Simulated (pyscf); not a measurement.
## Routes from H₃C–SiH•–CH₃ (SMILES C[SiH]C) + HCl (SMILES Cl)

Candidate steps break at most two bonds and form at most two. Each was searched with GFN2-xTB (tblite) first. Structures and frequencies: ωB97X-D3(BJ)/def2-SVP in PySCF. Energies: ωB97M-D3(BJ)/def2-TZVP, kcal/mol, from the separated reactants, doublet surface; ΔG‡ with ideal gas, 1 atm, RRHO with modes under 100 cm⁻¹ raised to 100, one conformer, R ln 2 for chiral ones without a mode under 150 cm⁻¹.

| products | type | ΔE‡ | ΔE | ΔG‡ 298 K | ΔG‡ 900 K | ν‡ (cm⁻¹) |
|---|---|---|---|---|---|---|
| H₃C–Si•(CH₃)–Cl + H₂ | concerted two-bond exchange | 25.1 | -21.8 | 34.1 | 53.7 | 880i |
| CH₄ + H₃C–SiH•–Cl | concerted two-bond exchange | 30.4 | -27.2 | 39.7 | 60.3 | 1032i |

Row 2: On the reactant side the descent ends in a complex, 4.2 kcal/mol under the separated species and 35.1 kcal/mol under the saddle at ωB97X-D3(BJ)/def2-TZVP. 

Plain bond fissions and candidates not yet searched are not listed, and one of them may be faster. Each barrier is that of the saddle found; lower ones may exist.
